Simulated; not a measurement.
A set of cells, compared by their volume per atom.

Cell A: B2O3 (P-62c), 10 atoms in the cell; this is a structure built by hand that this text hasn't matched to a measured one, k-point mesh 12×12×6 on the run's own vectors.
```
CELL_PARAMETERS angstrom
      4.38636     0.00000     0.00000
     -2.19318     3.79870     0.00000
      0.00000     0.00000     6.66808
ATOMIC_POSITIONS crystal
  O  0.95440 0.28760 0.25000
  B  0.66667 0.33333 0.25000
  B  0.00000 0.00000 0.25000
  O  0.71240 0.66680 0.25000
  O  0.33320 0.04560 0.25000
  O  0.28760 0.95440 0.75000
  B  0.00000 0.00000 0.75000
  B  0.33333 0.66667 0.75000
  O  0.04560 0.33320 0.75000
  O  0.66680 0.71240 0.75000
```

Cell B: B2O3 (P-6), 20 atoms in the cell; this is a structure built by hand that this text hasn't matched to a measured one, k-point mesh 6×6×6 on the run's own vectors.
```yaml
crystal:
  lattice:
    - [0.00000, 0.00000, 6.14742]
    - [6.65368, 0.00000, 0.00000]
    - [-3.32684, 5.76226, 0.00000]
  atoms:
    - { symbol: O, position: [0.00000, 0.66833, 0.54047] }
    - { symbol: B, position: [0.00000, 0.49598, 0.59717] }
    - { symbol: O, position: [0.00000, 0.56733, 0.83102] }
    - { symbol: B, position: [0.00000, 0.66667, 0.33333] }
    - { symbol: O, position: [0.00000, 0.45953, 0.12785] }
    - { symbol: B, position: [0.00000, 0.40283, 0.89880] }
    - { symbol: O, position: [0.00000, 0.16898, 0.73631] }
    - { symbol: O, position: [0.00000, 0.87215, 0.33167] }
    - { symbol: B, position: [0.00000, 0.10120, 0.50402] }
    - { symbol: O, position: [0.00000, 0.26369, 0.43267] }
    - { symbol: O, position: [0.50000, 0.00111, 0.20678] }
    - { symbol: B, position: [0.50000, 0.82980, 0.26197] }
    - { symbol: O, position: [0.50000, 0.90083, 0.49689] }
    - { symbol: B, position: [0.50000, 0.00000, 0.00000] }
    - { symbol: O, position: [0.50000, 0.79322, 0.79433] }
    - { symbol: B, position: [0.50000, 0.73803, 0.56783] }
    - { symbol: O, position: [0.50000, 0.50311, 0.40394] }
    - { symbol: O, position: [0.50000, 0.20567, 0.99889] }
    - { symbol: B, position: [0.50000, 0.43217, 0.17020] }
    - { symbol: O, position: [0.50000, 0.59606, 0.09917] }
```

Cell C: B2O3 (P-62c), 30 atoms in the cell; this is a structure built by hand that this text hasn't matched to a measured one, k-point mesh 6×5×5 on the run's own vectors.
```xyz
30
Lattice="0.0000 0.0000 6.6051 8.8150 0.0000 0.0000 -4.4075 7.6340 0.0000" Properties=species:S:1:pos:R:3 pbc="T T T"
O      7.1247     2.1606     1.6513
B      5.7629     2.3177     1.6513
O      5.2871     3.6148     1.6513
B      7.9293     1.0621     1.6513
O      3.0433     7.4006     1.6513
O      3.3815     5.0899     1.6513
B      3.9263     3.8320     1.6513
O      3.0409     2.7714     1.6513
B      3.9306     6.3360     1.6513
O     -3.5233     6.5692     1.6513
O      2.7163     0.3835     1.6513
B      3.5333     1.4843     1.6513
O      4.8944     1.2478     1.6513
B      1.3626     0.2360     1.6513
O      0.4800     1.2982     1.6513
O     -1.6912     7.2505     4.9538
B     -3.0449     7.3980     4.9538
O      0.8843     1.0648     4.9538
B     -0.8742     6.1497     4.9538
O     -1.3666     4.8626     4.9538
O     -1.0260     2.5441     4.9538
B     -0.4769     1.2981     4.9538
O      7.4508     0.2334     4.9538
B     -0.4812     3.8021     4.9538
O      0.8796     4.0192     4.9538
O      2.7172     5.4734     4.9538
B      3.5218     6.5720     4.9538
O      4.8875     6.3359     4.9538
B      1.3554     5.3163     4.9538
O      0.4869     6.3862     4.9538
```

Computed with an electronic-structure code (plane waves, PAW), its PAW set soft_1. Each column's cells are at rest at that level. Cells are local rest points, mostly with their start's symmetry. Larger cells are relaxed from a start prepared with the learned potential CHGNet, on a coarser mesh till forces fall under 0.03 eV/Å, which some starts already meet. The meshes named are those of the closing points.

Values (Å³):

| cell | PBE+D3(BJ) | r2SCAN+D4 (own geometry) |
|---|---|---|
| A | 11.11 | 10.56 |
| B | 11.78 | 11.11 |
| C | 14.82 | 14.24 |

With PBE+D3(BJ) the value is lowest for A and highest for C. With r2SCAN+D4 (own geometry) the value is lowest for A and highest for C.

The program is a quantum-chemistry and plane-wave code.
